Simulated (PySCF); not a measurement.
# C5H12 (isopentane) at 6 levels

Aim: a comparison of 6 runs (HF/STO-3G, HF/def2-SVP, TPSSh/3-21G, B3LYP/6-31G*, PBE0/def2-SVPD, MP2/3-21G) of C5H12 (isopentane). Input form: a Python script.

The calculation is run with PySCF 2.14.0.

### 1 The molecule

The species is C5H12 (17 atoms), meant as a singlet with charge 0. SMILES: `CCC(C)C`. Geometry: relaxed at PBE0-D4/def2-TZVP. This is one conformer, not always the lowest.

Bond lengths: C1–C2 1.519 Å, C2–C3 1.527 Å, C3–C4 1.522 Å, C3–C5 1.522 Å, C1–H6 1.092 Å, C1–H7 1.092 Å, C1–H8 1.094 Å, C2–H9 1.098 Å, C2–H10 1.096 Å, C3–H11 1.099 Å, C4–H12 1.093 Å, C4–H13 1.095 Å, C4–H14 1.093 Å, C5–H15 1.092 Å, C5–H16 1.095 Å, C5–H17 1.093 Å. Some angles: C1–C2–C3 114.7°, C2–C3–C4 110.4°, C2–C3–C5 112.3°, C4–C3–C5 110.5°, C1–C2–H9 109.7°, C1–C2–H10 109.1°, C3–C2–H9 108.6°, C3–C2–H10 108.4°, C2–C1–H6 112.0°, C2–C1–H7 111.1°.

### 2 Energy and forces at HF/STO-3G (run 1)

File calc.py:

```python
from pyscf import gto, scf

molecule = gto.Mole()
molecule.atom = '''
C       -0.078970       1.483910      -1.449300
C        0.675560       0.400990      -0.696860
C       -0.206110      -0.545950       0.114140
C        0.626540      -1.678440       0.696850
C       -0.967420       0.177200       1.216210
H       -0.591220       2.171010      -0.772220
H        0.598340       2.079390      -2.065760
H       -0.832860       1.048740      -2.112160
H        1.408780       0.861500      -0.022220
H        1.255840      -0.193680      -1.411440
H       -0.941410      -0.984490      -0.574800
H        0.004710      -2.387810       1.249010
H        1.378230      -1.287480       1.390400
H        1.153030      -2.230450      -0.086200
H       -1.631320       0.948400       0.820690
H       -0.271700       0.658530       1.911790
H       -1.580000      -0.521370       1.791880
'''
molecule.max_memory = 1860
molecule.verbose = 4
molecule.basis = 'sto-3g'
molecule.build()

myscf = scf.RHF(molecule)
myscf.conv_tol = 1e-10
myscf.kernel()
if not myscf.converged:
    myscf = myscf.newton().run(myscf.mo_coeff, myscf.mo_occ)

energy = myscf.e_tot
print('E(%s) = %.9f' % ('HF', energy))
grad = myscf.nuc_grad_method().kernel()
myscf.analyze()
```

Run with:

```
OMP_NUM_THREADS=1 python calc.py
```

The program printed:

```text
PySCF version 2.14.0

[... 81 lines left out ...]
One-electron Energy =                 -644.370341552418836
[... 9 lines left out ...]
MO #5   energy= -11.0288598357915  occ= 2
[... 7 lines left out ...]
MO #13  energy= -0.558648965898187 occ= 2
[... 7 lines left out ...]
MO #21  energy= -0.407282426180011 occ= 2
[... 7 lines left out ...]
MO #29  energy= 0.738688155133377  occ= 0
[... 7 lines left out ...]
MO #37  energy= 0.82951535979114   occ= 0
[... 57 lines left out ...]
Dipole moment(X, Y, Z, Debye):  0.00346, -0.01094, -0.02421
```

It took 2.5 s on 1 thread of Arm Neoverse V2, shared host; peak memory 0.12 GiB.

### 3 Energy and forces at HF/def2-SVP (run 2)

File mol.xyz:

```xyz
17
C5H12
C     -0.078970     1.483910    -1.449300
C      0.675560     0.400990    -0.696860
C     -0.206110    -0.545950     0.114140
C      0.626540    -1.678440     0.696850
C     -0.967420     0.177200     1.216210
H     -0.591220     2.171010    -0.772220
H      0.598340     2.079390    -2.065760
H     -0.832860     1.048740    -2.112160
H      1.408780     0.861500    -0.022220
H      1.255840    -0.193680    -1.411440
H     -0.941410    -0.984490    -0.574800
H      0.004710    -2.387810     1.249010
H      1.378230    -1.287480     1.390400
H      1.153030    -2.230450    -0.086200
H     -1.631320     0.948400     0.820690
H     -0.271700     0.658530     1.911790
H     -1.580000    -0.521370     1.791880
```

File run.py:

```python
from pyscf import gto, scf

mol = gto.Mole()
mol.atom = 'mol.xyz'
mol.spin = 0
mol.verbose = 4
mol.basis = 'def2-svp'
mol.max_memory = 1860
mol.build()

myscf = scf.RHF(mol)
myscf.conv_tol = 1e-10
myscf.kernel()
if not myscf.converged:
    myscf = myscf.newton().run(myscf.mo_coeff, myscf.mo_occ)

energy = myscf.e_tot
print('Final energy', energy)
grad = myscf.nuc_grad_method().kernel()
myscf.analyze()
```

Run with:

```
OMP_NUM_THREADS=1 python run.py
```

The program printed:

```text
PySCF version 2.14.0

[... 100 lines left out ...]
MO #10  energy= -0.753515257953841 occ= 2
[... 23 lines left out ...]
MO #34  energy= 0.381270210582783  occ= 0
[... 23 lines left out ...]
MO #58  energy= 0.958847093017063  occ= 0
[... 23 lines left out ...]
MO #82  energy= 1.9682509485042    occ= 0
[... 23 lines left out ...]
MO #106 energy= 2.59091610140653   occ= 0
[... 23 lines left out ...]
MO #130 energy= 3.49517420590682   occ= 0
[... 150 lines left out ...]
Dipole moment(X, Y, Z, Debye): -0.02826, -0.00900, -0.05952
```

It took 18 s on 1 thread of Arm Neoverse V2, shared host; peak memory 0.39 GiB.

Runs 3 to 4 aren't shown in full; the table further down has their settings and results.

### 4 Energy and gradient at PBE0/def2-SVPD (run 5)

File calc.py:

```python
from pyscf import gto, dft

mol = gto.M(
    atom=[
    ('C', (-0.078970, 1.483910, -1.449300)),
    ('C', (0.675560, 0.400990, -0.696860)),
    ('C', (-0.206110, -0.545950, 0.114140)),
    ('C', (0.626540, -1.678440, 0.696850)),
    ('C', (-0.967420, 0.177200, 1.216210)),
    ('H', (-0.591220, 2.171010, -0.772220)),
    ('H', (0.598340, 2.079390, -2.065760)),
    ('H', (-0.832860, 1.048740, -2.112160)),
    ('H', (1.408780, 0.861500, -0.022220)),
    ('H', (1.255840, -0.193680, -1.411440)),
    ('H', (-0.941410, -0.984490, -0.574800)),
    ('H', (0.004710, -2.387810, 1.249010)),
    ('H', (1.378230, -1.287480, 1.390400)),
    ('H', (1.153030, -2.230450, -0.086200)),
    ('H', (-1.631320, 0.948400, 0.820690)),
    ('H', (-0.271700, 0.658530, 1.911790)),
    ('H', (-1.580000, -0.521370, 1.791880)),
],
    max_memory=1860,
    verbose=4,
    basis='def2-svpd',
)

ks = dft.RKS(mol, xc='pbe0')
ks.grids.level = 5
ks.conv_tol = 1e-10
ks.kernel()
if not ks.converged:
    ks = ks.newton().run(ks.mo_coeff, ks.mo_occ)

etot = ks.e_tot
print('Final energy', etot)
grad = ks.nuc_grad_method().kernel()
ks.analyze()
```

Run with:

```
OMP_NUM_THREADS=1 python calc.py
```

The program printed:

```text
PySCF version 2.14.0

[... 127 lines left out ...]
MO #21  energy= -0.323768548737821 occ= 2
[... 34 lines left out ...]
MO #56  energy= 0.349738807262195  occ= 0
[... 34 lines left out ...]
MO #91  energy= 0.611670050797844  occ= 0
[... 34 lines left out ...]
MO #126 energy= 1.27855879848024   occ= 0
[... 34 lines left out ...]
MO #161 energy= 2.12865108423051   occ= 0
[... 34 lines left out ...]
MO #196 energy= 3.27561241841147   occ= 0
[... 216 lines left out ...]
Dipole moment(X, Y, Z, Debye): -0.02063, -0.03130, -0.08638
```

Run time: 3.1 min. Hardware: 1 thread of Arm Neoverse V2, shared host; peak memory 3.1 GiB.

### 5 Energy and gradient at MP2/3-21G (run 6)

File geometry.xyz:

```xyz
17

C     -0.078970     1.483910    -1.449300
C      0.675560     0.400990    -0.696860
C     -0.206110    -0.545950     0.114140
C      0.626540    -1.678440     0.696850
C     -0.967420     0.177200     1.216210
H     -0.591220     2.171010    -0.772220
H      0.598340     2.079390    -2.065760
H     -0.832860     1.048740    -2.112160
H      1.408780     0.861500    -0.022220
H      1.255840    -0.193680    -1.411440
H     -0.941410    -0.984490    -0.574800
H      0.004710    -2.387810     1.249010
H      1.378230    -1.287480     1.390400
H      1.153030    -2.230450    -0.086200
H     -1.631320     0.948400     0.820690
H     -0.271700     0.658530     1.911790
H     -1.580000    -0.521370     1.791880
```

File run.py:

```python
from pyscf import gto, scf, mp

molecule = gto.Mole()
molecule.atom = 'geometry.xyz'
molecule.max_memory = 1860
molecule.verbose = 4
molecule.basis = '3-21g'
molecule.charge = 0
molecule.build()

mf = scf.RHF(molecule)
mf.conv_tol = 1e-10
mf.kernel()
if not mf.converged:
    mf = mf.newton().run(mf.mo_coeff, mf.mo_occ)

pt = mp.MP2(mf, frozen=5).run()
etot = pt.e_tot
print(f'total energy: {etot:.8f} hartree')
grad = pt.nuc_grad_method().kernel()
dip = mf.dip_moment()
pop, q = mf.mulliken_pop()
```

Run with:

```
OMP_NUM_THREADS=1 python run.py
```

The program printed:

```text
PySCF version 2.14.0

[... 69 lines left out ...]
converged SCF energy = -195.25058940289
[... 8 lines left out ...]
total energy: -195.71421041 hartree
[... 8 lines left out ...]
Dipole moment(X, Y, Z, Debye): -0.01453, -0.01181, -0.04544
[... 87 lines left out ...]
charge of   16H =      0.19646
```

Run time: 5.1 s. Hardware: 1 thread of Arm Neoverse V2, shared host; peak memory 0.26 GiB.

### 6 All runs side by side

```
run                               level  integration grid  frozen core orbitals  energy (Eh)  dipole moment (D) of the reference  HOMO energy (eV)  LUMO energy (eV)  wall time
  1                           HF/STO-3G                 –                     –  -194.042927                                0.03            -11.08             15.87      2.5 s
  2                         HF/def2-SVP                 –                     –  -196.194759                                0.07            -12.21              4.69       18 s
  3                         TPSSh/3-21G                 5                     –  -196.719292                                0.05             -7.96              2.94       56 s
  4  B3LYP/6-31G* (spherical functions)                 5                     –  -197.767095                                0.06             -8.41              2.38       56 s
  5                      PBE0/def2-SVPD                 5                     –  -197.386516                                0.09             -8.81              0.81    3.1 min
  6                           MP2/3-21G                 –                     5  -195.714210                                0.05            -12.00              6.87      5.1 s
```

### 7 Results

| quantity | value |
| --- | --- |
| run 6: total energy | -195.71421 Eh |
| run 6: dipole moment (Hartree–Fock density) | 0.05 D |
| run 6: HOMO energy (Hartree–Fock orbitals) | -12.00 eV |
| run 6: LUMO energy (Hartree–Fock orbitals) | 6.87 eV |
| run 6: HOMO–LUMO gap (Hartree–Fock orbitals) | 18.88 eV |
| run 6: correlation energy (5 core orbitals frozen) | -463.6 mEh |
| run 6: largest force on an atom | 0.807 eV/Å |

What this shows: Over runs 1, 2, 3, 4, 5 the dipole moment (its size) runs from 0.03 D (HF/STO-3G) to 0.09 D (PBE0/def2-SVPD). The two ends differ in method and basis. Over runs 1, 2, 3, 4, 5 the HOMO–LUMO gap runs from 9.62 eV (PBE0/def2-SVPD) to 26.95 eV (HF/STO-3G). Totals of different functionals can't be ranked against each other. In run 1 the basis is minimal, so the values are rough. All runs together took 5.4 min, the longest 3.1 min.
